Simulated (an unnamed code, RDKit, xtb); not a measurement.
# C5H6O: which of the isomers drawn lies lowest?

A sample of isomers of C5H6O is drawn. Aim: find which of them has the lowest free energy at 298.15 K, then its properties. The sample is small against all isomers, and the most stable one of this formula need not be in it.

Plan: many cheap relaxations first (GFN2-xTB), then density-functional screening, relaxation at PBE0-D3(BJ)/def2-SVP, vibrations (at GFN2-xTB) and a final energy. The numbers are computed, not measured.

**1. Candidates**

Isomers were taken from a list of plausible structures; this is a sample, not all of them. That gives 3 candidates.

```csv
label,SMILES,spin
c128,C=C/C=C\C=O,singlet
c691,C=C/C=C/C=O,singlet
c759,C=CC(=C)C=O,singlet
```

Candidates are built by distance geometry, with a force field where one applies, in up to four conformers (letters a to d).

**2. First filter: tight binding**

All 6 starts are relaxed the same way. One of them, c691a (taken from a list of positional isomers, embedded by distance geometry and MMFF94), in full:

start.xyz reads:

```xyz
12
c691a
C     -0.335953     0.862316    -3.215261
C     -0.262889    -0.045601    -2.273652
C     -1.271685    -0.143838    -1.158588
C     -1.110082    -1.044523    -0.205560
C     -2.165471    -1.086872     0.885065
O     -2.103731    -1.920026     1.782140
H      0.403239     0.898119    -3.965975
H     -1.111916     1.570974    -3.244806
H      0.546486    -0.787974    -2.251637
H     -1.981381     0.630073    -1.167381
H     -0.317306    -1.803611    -0.163224
H     -2.927629    -0.347598     0.835109
```

The run is started by

```sh
xtb start.xyz --gfn 2 --opt
```

Log:

```text
* xtb version 6.7.1
   ID    Z sym.   atoms
    1    6 C      1-5
    2    8 O      6
    3    1 H      7-12

           -------------------------------------------------
          |                Calculation Setup                |
           -------------------------------------------------

          program call               : xtb start.xyz --gfn 2 --opt
          coordinate file            : start.xyz
          omp threads                :                     2

           -------------------------------------------------
          |                 G F N 2 - x T B                 |
           -------------------------------------------------

      * Hamiltonian:
        H0-scaling (s, p, d)           1.850000    2.230000    2.230000
        zeta-weighting                 0.500000
      * Dispersion:
        s8                             2.700000
        a1                             0.520000
        a2                             5.000000
        s9                             5.000000
      * Repulsion:
        kExp                           1.500000    1.000000
        rExp                           1.000000
      * Coulomb:
        alpha                          2.000000
        third order                    shell-resolved
        anisotropic                    true
        a3                             3.000000
        a5                             4.000000
        cn-shift                       1.200000
        cn-exp                         4.000000
        max-rad                        5.000000

          ...................................................
          :                      SETUP                      :
          :.................................................:
          :  # basis functions                  30          :
          :  # atomic orbitals                  30          :
          :  # shells                           18          :
          :  # electrons                        32          :
          :  max. iterations                   250          :
          :  Hamiltonian                  GFN2-xTB          :
          :  restarted?                      false          :
          :  GBSA solvation                  false          :
          :  PC potential                    false          :
          :  electronic temp.          300.0000000     K    :
          :  accuracy                    1.0000000          :
          :  -> integral cutoff          0.2500000E+02      :
          :  -> integral neglect         0.1000000E-07      :
          :  -> SCF convergence          0.1000000E-05 Eh   :
          :  -> wf. convergence          0.1000000E-03 e    :
          :  Broyden damping             0.4000000          :
          :  net charge                          0          :
          :  unpaired electrons                  0          :
          ...................................................

[... 7 lines left out ...]
   *** convergence criteria satisfied after 11 iterations ***
[... 28 lines left out ...]
         :: total energy             -17.735630250628 Eh    ::
[... 32 lines left out ...]
          :   energy convergence         0.5000000E-05 Eh   :
          :   grad. convergence          0.1000000E-02 Eh/α :
[... 26 lines left out ...]
 * total energy  :   -17.7356303 Eh     change       -0.3530332E-10 Eh
[... 16 lines left out ...]
 * total energy  :   -17.7446894 Eh     change       -0.9059129E-02 Eh
[... 16 lines left out ...]
 * total energy  :   -17.7455219 Eh     change       -0.8325063E-03 Eh
[... 16 lines left out ...]
 * total energy  :   -17.7467001 Eh     change       -0.1178188E-02 Eh
[... 16 lines left out ...]
 * total energy  :   -17.7469323 Eh     change       -0.2322466E-03 Eh
[... 18 lines left out ...]
 * total energy  :   -17.7469710 Eh     change       -0.3868264E-04 Eh
[... 17 lines left out ...]
 * total energy  :   -17.7469788 Eh     change       -0.7796547E-05 Eh
[... 16 lines left out ...]
 * total energy  :   -17.7469805 Eh     change       -0.1702607E-05 Eh
[... 4 lines left out ...]
   *** GEOMETRY OPTIMIZATION CONVERGED AFTER 8 ITERATIONS ***
[... 2 lines left out ...]
 total energy gain   :        -0.0113503 Eh       -7.1224 kcal/mol
[... 15 lines left out ...]
 final structure:
[... 33 lines left out ...]
          |                Final Singlepoint                |
[... 18 lines left out ...]
          :  -> SCF convergence          0.1000000E-05 Eh   :
          :  -> wf. convergence          0.1000000E-03 e    :
[... 10 lines left out ...]
   *** convergence criteria satisfied after 3 iterations ***
[... 28 lines left out ...]
         :: total energy             -17.746980502602 Eh    ::
[... 47 lines left out ...]

 ---------------------------------------------------------------------------
     #   Z sym  total        # sym  WBO       # sym  WBO       # sym  WBO
 ---------------------------------------------------------------------------
     1   6      3.956 --     2      1.854     7      0.978     8      0.975
                             4      0.129
     2   6      3.991 --     1      1.854     3      1.149     9      0.963
     3   6      3.985 --     4      1.737     2      1.149    10      0.959
     4   6      3.988 --     3      1.737     5      1.099    11      0.960
                             1      0.129
     5   6      3.932 --     6      1.849     4      1.099    12      0.929
     6   8      2.045 --     5      1.849
     7   1      0.996 --     1      0.978
[... 4 lines of this table left out ...]
    12   1      1.000 --     5      0.929
 ---------------------------------------------------------------------------

Topologies differ in total number of bonds
Writing topology from bond orders to xtbtopo.mol

molecular dipole:
                 x           y           z       tot (Debye)
 q only:        0.386       0.780      -1.289
   full:        0.356       0.932      -1.432       4.435
molecular quadrupole (traceless):
                xx          xy          yy          xz          yz          zz
 q only:        0.237      -5.510      -1.751       4.934       3.882       1.513
  q+dip:        1.660      -8.605      -2.134       4.819       3.764       0.474
   full:        1.642      -6.910      -2.119       5.919       5.331       0.477

           -------------------------------------------------
          |                Geometry Summary                 |
           -------------------------------------------------

      molecular mass/u    :       82.1007289
   center of mass at/Å    :       -1.2200564      -0.5882341      -0.6414508
  moments of inertia/u·Å² :        0.1711821E+02   0.3737445E+03   0.3908625E+03
rotational constants/cm⁻¹ :        0.9847778E+00   0.4510470E-01   0.4312931E-01

 * 8 selected distances

     #   Z          #   Z                                           value/Å
     1   6          2   6                                         1.3319890
     3   6          4   6                                         1.3432472 (max)
     5   6          6   8                                         1.2069397
     1   6          7   1                                         1.0760762 (min)
     1   6          8   1                                         1.0777690
     2   6          9   1                                         1.0819607
     3   6         10   1                                         1.0836546
     4   6         11   1                                         1.0817365

 * 3 distinct bonds (by element types)

   Z      Z             #   av. dist./Å        max./Å        min./Å
   1 H    6 C           5     1.0802394     1.0836546     1.0760762
   6 C    6 C           2     1.3376181     1.3432472     1.3319890
   6 C    8 O           1     1.2069397     1.2069397     1.2069397

optimized geometry written to: xtbopt.xyz

           -------------------------------------------------
          | TOTAL ENERGY              -17.746980502602 Eh   |
          | GRADIENT NORM               0.000437088387 Eh/α |
          | HOMO-LUMO GAP               2.466619053644 eV   |
           -------------------------------------------------

------------------------------------------------------------------------
------------------------------------------------------------------------
 total:
```

**3. The minima found**

6 of the 6 relaxations converged. 6 distinct structures remain:

```csv
label,start,SMILES after,spin,energy (kcal/mol)
c691a,drawn,C=C/C=C/C=O,singlet,0.0
c691b,drawn,C=C/C=C/C=O,singlet,0.4
c128b,drawn,C=C/C=C\C=O,singlet,1.7
c128a,drawn,C=C/C=C\C=O,singlet,2.0
c759b,drawn,C=CC(=C)C=O,singlet,4.3
c759a,drawn,C=CC(=C)C=O,singlet,4.7
```

**4. Screening with a density functional**

A choice of the minima (the low ones first, few conformers of a pattern, up to a cap) and the lowest that fell apart get a single point at r2SCAN-D4/def2-SVP on the tight-binding geometry, and one at HF/STO-3G for comparison. Some singlets are also tried as triplets at the same geometry (label ending in t). The first, c691a:

input.yaml reads:

```yaml
crystal:
  periodic: [false, false, false]
  atoms:
    - {symbol: C, position_ang: [-0.328398, 0.862135, -3.212517]}
    - {symbol: C, position_ang: [-0.255485, -0.053168, -2.247582]}
    - {symbol: C, position_ang: [-1.205060, -0.139538, -1.169981]}
    - {symbol: C, position_ang: [-1.147035, -1.053852, -0.187649]}
    - {symbol: C, position_ang: [-2.124807, -1.110015, 0.886176]}
    - {symbol: O, position_ang: [-2.117609, -1.908241, 1.791431]}
    - {symbol: H, position_ang: [0.393661, 0.908881, -4.009000]}
    - {symbol: H, position_ang: [-1.117076, 1.596347, -3.235007]}
    - {symbol: H, position_ang: [0.544982, -0.781098, -2.244476]}
    - {symbol: H, position_ang: [-2.007312, 0.588947, -1.172681]}
    - {symbol: H, position_ang: [-0.358070, -1.793340, -0.158597]}
    - {symbol: H, position_ang: [-2.916110, -0.335617, 0.816113]}
basis:
  gaussian:
    orbitals: def2-SVP
hamiltonian:
  xc: {name: r2SCAN}
  dispersion: d4
scf:
  lower_state_search: off
output: {orbitals: {seedname: orbitals}}
```

The run is started by

```sh
dft run input.yaml --threads 2 --pin off --max-ram 5220MiB --events-out events.jsonl --progress --plain --runs-dir runs
```

Log:

```text
Warning: RAYON_NUM_THREADS=2 ignored (pool sized by the plan → 2); use --threads N
Functional definition: r2SCAN
  name "r2SCAN"
  parameter k0 = 0.174
  parameter k1 = 0.065
  parameter a1 = 4.9479
  exchange = r2scan_x(k0 = k0, k1 = k1, a1 = a1)
  correlation = r2scan_c
these checks for a lower state are left out or cut short: stability, starts, cluster_reference, orbital_swaps, neighbouring_geometries, increment
1281 factors; their error is unknown
mean field evaluation 1: about -7310.9415 eV, gradient 5.6e1 eV
mean field evaluation 2: about -7306.6765 eV, gradient 7.4e1 eV
mean field evaluation 4: about -7318.7197 eV, gradient 3.7e0 eV
mean field evaluation 8: about -7318.7597 eV, gradient 3.4e-1 eV
mean field evaluation 16: about -7318.6931 eV, gradient 4.9e-4 eV
mean field -7318.69308395 eV, -268.9570100469 hartree, gradient 8.6e-6 eV, S^2 0.000000; 0 other end points of the search recorded, 0 dependent functions left out
reference -7318.69309311 eV, -268.9570103836 hartree; 22, 22 occupied and 92, 92 virtual orbitals, 1281 factors
Total energy: -7318.75128884 eV, -268.9591490372 hartree
Checks for a lower state left out: stability, starts, cluster_reference, orbital_swaps, neighbouring_geometries, increment
```

Wall time 2.4 s (2 threads of Arm Neoverse V1, shared host); peak memory 0.13 GiB.

Relative energies in kcal/mol, each column from its lowest structure that stays in one piece:

```csv
label,SMILES,spin,GFN2-xTB,HF/STO-3G,r2SCAN-D4/def2-SVP
c691a,C=C/C=C/C=O,singlet,0.0,0.0,0.0
c691b,C=C/C=C/C=O,singlet,0.4,0.3,1.0
c128b,C=C/C=C\C=O,singlet,1.7,1.9,2.0
c128a,C=C/C=C\C=O,singlet,2.0,2.3,2.7
c759b,C=CC(=C)C=O,singlet,4.3,2.5,3.6
c759a,C=CC(=C)C=O,singlet,4.7,3.0,6.1
c691at,C=C/C=C/C=O,triplet,–,–,59.7
```

**5. Relaxing the best candidates**

3 candidates are relaxed at PBE0-D3(BJ)/def2-SVP (chosen among the lowest in one piece, one conformer a pattern). The first, c691a:

input.yaml, as its differences from that of step 4:

```diff
@@ -16,9 +16,5 @@
 basis:
-  gaussian:
-    orbitals: def2-SVP
-hamiltonian:
-  xc: {name: r2SCAN}
-  dispersion: d4
-scf:
-  lower_state_search: off
-output: {orbitals: {seedname: orbitals}}
+  gaussian: {orbitals: def2-SVP}
+hamiltonian: {xc: pbe0, dispersion: d3bj}
+scf: {lower_state_search: "off"}
+relax: {f_tol: 0.006}
```

The run is started by

```sh
dft run input.yaml --threads 2 --pin off --max-ram 5220MiB --events-out events.jsonl --progress --plain --runs-dir runs
```

Log:

```text
Warning: RAYON_NUM_THREADS=2 ignored (pool sized by the plan → 2); use --threads N
The last accepted step is kept in runs//last_step.txt (removed where the run ends without a failure and the disk answers)
Functional definition: PBE0
  name "PBE0"
  parameter a = 0.25
  parameter kappa = 0.804
  parameter beta = 0.06672455060314922
  exchange = (1 - a)*pbe_x(kappa = kappa, mu = beta*pi^2/3) + a*exact_x
  correlation = pbe_c(beta = beta)
these checks for a lower state are left out or cut short: stability, starts, cluster_reference, orbital_swaps, neighbouring_geometries, increment
1304 factors; integrals over basis functions are off by at most 2.5e-4 eV
mean field evaluation 1: about -7308.4481 eV, gradient 5.0e1 eV
mean field evaluation 2: about -7306.6416 eV, gradient 6.2e1 eV
mean field evaluation 4: about -7314.3979 eV, gradient 2.1e0 eV
mean field evaluation 8: about -7314.4473 eV, gradient 8.7e-2 eV
mean field evaluation 16: about -7314.4473 eV, gradient 1.1e-5 eV
mean field -7314.44728917 eV, -268.8009799666 hartree, gradient 1.7e-6 eV, S^2 0.000000; 0 other end points of the search recorded, 0 dependent functions left out
the calculation of the forces begins
reference -7314.44731316 eV, -268.8009808482 hartree; 22, 22 occupied and 92, 92 virtual orbitals, 1304 factors
relax step   1: F+E_penalty+E_count = -7314.65447362 eV  Δ(F+E_penalty+E_count) = +0.000e0 eV  max|allowed force component| = 4.737e-1 eV/Å  Δτ_max = 0.0000 Å  (16 SCF iters, accepted)
these checks for a lower state are left out or cut short: stability, starts, cluster_reference, orbital_swaps, neighbouring_geometries, increment
1304 factors; integrals over basis functions are off by at most 2.7e-4 eV
mean field -7314.47991538 eV, -268.8021789575 hartree, gradient 1.2e-6 eV, S^2 0.000000; 0 other end points of the search recorded, 0 dependent functions left out
the calculation of the forces begins
reference -7314.47993952 eV, -268.8021798448 hartree; 22, 22 occupied and 92, 92 virtual orbitals, 1304 factors
relax step   2: F+E_penalty+E_count = -7314.68636541 eV  Δ(F+E_penalty+E_count) = -3.189e-2 eV  max|allowed force component| = 1.325e-1 eV/Å  Δτ_max = 0.0229 Å  (22 SCF iters, accepted)
these checks for a lower state are left out or cut short: stability, starts, cluster_reference, orbital_swaps, neighbouring_geometries, increment
1304 factors; integrals over basis functions are off by at most 2.7e-4 eV
mean field evaluation 32: about -7314.4823 eV, gradient 9.6e-7 eV
mean field -7314.48228633 eV, -268.8022660886 hartree, gradient 1.1e-6 eV, S^2 0.000000; 0 other end points of the search recorded, 0 dependent functions left out
the calculation of the forces begins
reference -7314.48231052 eV, -268.8022669773 hartree; 22, 22 occupied and 92, 92 virtual orbitals, 1304 factors
relax step   3: F+E_penalty+E_count = -7314.68849170 eV  Δ(F+E_penalty+E_count) = -2.126e-3 eV  max|allowed force component| = 1.209e-1 eV/Å  Δτ_max = 0.0137 Å  (23 SCF iters, accepted)
[... 5 lines left out ...]
relax step   4: F+E_penalty+E_count = -7314.68857664 eV  Δ(F+E_penalty+E_count) = -8.493e-5 eV  max|allowed force component| = 1.151e-1 eV/Å  Δτ_max = 0.0042 Å  (16 SCF iters, accepted)
[... 5 lines left out ...]
relax step   5: F+E_penalty+E_count = -7314.68757536 eV  Δ(F+E_penalty+E_count) = +1.001e-3 eV  max|allowed force component| = 1.473e-1 eV/Å  Δτ_max = 0.0187 Å  (23 SCF iters, rejected (line search))
[... 5 lines left out ...]
relax step   6: F+E_penalty+E_count = -7314.68946682 eV  Δ(F+E_penalty+E_count) = -8.902e-4 eV  max|allowed force component| = 2.086e-2 eV/Å  Δτ_max = 0.0093 Å  (23 SCF iters, accepted)
[... 5 lines left out ...]
relax step   7: F+E_penalty+E_count = -7314.68950726 eV  Δ(F+E_penalty+E_count) = -4.044e-5 eV  max|allowed force component| = 6.639e-3 eV/Å  Δτ_max = 0.0048 Å  (15 SCF iters, accepted)
these checks for a lower state are left out or cut short: stability, starts, cluster_reference, orbital_swaps, neighbouring_geometries, increment
1304 factors; integrals over basis functions are off by at most 2.7e-4 eV
mean field evaluation 64: about -7314.4833 eV, gradient 2.5e-6 eV
mean field -7314.48327303 eV, -268.8023023491 hartree, gradient 2.5e-6 eV, S^2 0.000000; 0 other end points of the search recorded, 0 dependent functions left out
the calculation of the forces begins
reference -7314.48329719 eV, -268.8023032370 hartree; 22, 22 occupied and 92, 92 virtual orbitals, 1304 factors
relax step   8: F+E_penalty+E_count = -7314.68951064 eV  Δ(F+E_penalty+E_count) = -3.385e-6 eV  max|allowed force component| = 9.825e-4 eV/Å  Δτ_max = 0.0008 Å  (14 SCF iters, accepted)
Total energy: -7314.68953481 eV, -268.8098823295 hartree
Atom 0 at    -0.332741     0.874233    -3.222557 Å, force    -0.000056    -0.000230     0.000146 eV/Å
Atom 1 at    -0.247089    -0.052409    -2.255988 Å, force    -0.000311     0.000117    -0.000251 eV/Å
Atom 2 at    -1.191297    -0.156622    -1.164109 Å, force     0.000650    -0.000224     0.000811 eV/Å
Atom 3 at    -1.134249    -1.074344    -0.177151 Å, force    -0.000490     0.000840    -0.000137 eV/Å
Atom 4 at    -2.136262    -1.104053     0.890456 Å, force     0.000112     0.000087    -0.000983 eV/Å
Atom 5 at    -2.144811    -1.895403     1.801793 Å, force    -0.000141    -0.000261     0.000352 eV/Å
Atom 6 at     0.397851     0.924747    -4.033016 Å, force     0.000066     0.000105    -0.000043 eV/Å
Atom 7 at    -1.140492     1.612677    -3.230613 Å, force    -0.000080    -0.000004    -0.000203 eV/Å
Atom 8 at     0.572089    -0.779972    -2.271909 Å, force    -0.000010    -0.000180     0.000053 eV/Å
Atom 9 at    -2.012114     0.573290    -1.149455 Å, force    -0.000168     0.000058     0.000138 eV/Å
Atom 10 at    -0.342148    -1.829105    -0.133790 Å, force     0.000241    -0.000226     0.000081 eV/Å
Atom 11 at    -2.927057    -0.311599     0.802571 Å, force     0.000187    -0.000083     0.000035 eV/Å
Dipole moment:     0.176097     0.427275    -0.668628 e Å
Checks for a lower state left out: stability, starts, cluster_reference, orbital_swaps, neighbouring_geometries, increment
```

Wall time 20 s (2 threads of Arm Neoverse V1, shared host); peak memory 0.22 GiB.

Energy change by step (eV): 0.0000, -0.0319, -0.0340, -0.0341, -0.0331, -0.0350, -0.0350, -0.0350.

After the run. Bond lengths: C1–C2 1.342 Å, C2–C3 1.447 Å, C3–C4 1.349 Å, C4–C5 1.464 Å, C5–O6 1.207 Å, C1–H7 1.092 Å, C1–H8 1.094 Å, C2–H9 1.096 Å, C3–H10 1.099 Å, C4–H11 1.095 Å, C5–H12 1.123 Å. Some angles: C1–C2–C3 123.5°, C2–C3–C4 125.0°, C3–C4–C5 121.2°, C4–C5–O6 124.7°, C1–C2–H9 119.7°, C3–C2–H9 116.8°, C2–C1–H7 121.6°, C2–C1–H8 121.2°, C2–C3–H10 116.7°, C4–C3–H10 118.3°.

(Continued in part 2 of 2.)
